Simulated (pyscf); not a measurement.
Single points on ωB97X-D3(BJ)/def2-SVP structures (PySCF, gas phase).

Q: Estimate by transition-state theory the rate constant of H₂Se + H₃C–Ga(CH₃)–CH₃ -> H₃C–Ga(CH₃)–SeH + CH₄ (singlet surface; H–Se, C–Ga broken, Ga–Se, C–H formed) at 1200 K, with ωB97M-D3(BJ)/def2-TZVP energies (ideal gas, 1 atm, RRHO with modes under 100 cm⁻¹ raised to 100, one conformer, symmetry number 1 for Ga(CH₃)₃, R ln 2 for chiral ones without a mode under 150 cm⁻¹; no tunnelling).

A: The electronic barrier is 11.0 kcal/mol and the thermal terms add +44.6, so ΔG‡ = 55.6 kcal/mol. With k_BT/h = 2.50e+13 s⁻¹ and RT = 2.385 kcal/mol, and a volume of 1.64e-19 cm³ per molecule at 1 atm, k = 3.0e-16 cm³ molecule⁻¹ s⁻¹. Wigner's tunnelling factor for 1148i cm⁻¹ would be 1.08. Symmetry number 1 leaves out the threefold axis of Ga(CH₃)₃; counting it would raise k threefold. A shift of 1 kcal/mol in the barrier changes k by a factor 1.5. On the reactant side the descent ends in an adduct with a Ga–Se contact, 11.7 kcal/mol under the separated species and 18.0 kcal/mol under the saddle at ωB97X-D3(BJ)/def2-TZVP. What is counted as formed (Ga–Se) is already present as a longer contact in the reactant adduct; forming that adduct is a step of its own. At ωB97X-D3(BJ)/def2-TZVP the barrier from the zero used here is 6.3 kcal/mol. This is the saddle that the search found; another between the same sides may lie lower. Elements up to Kr have no core potential and no relativistic terms here.
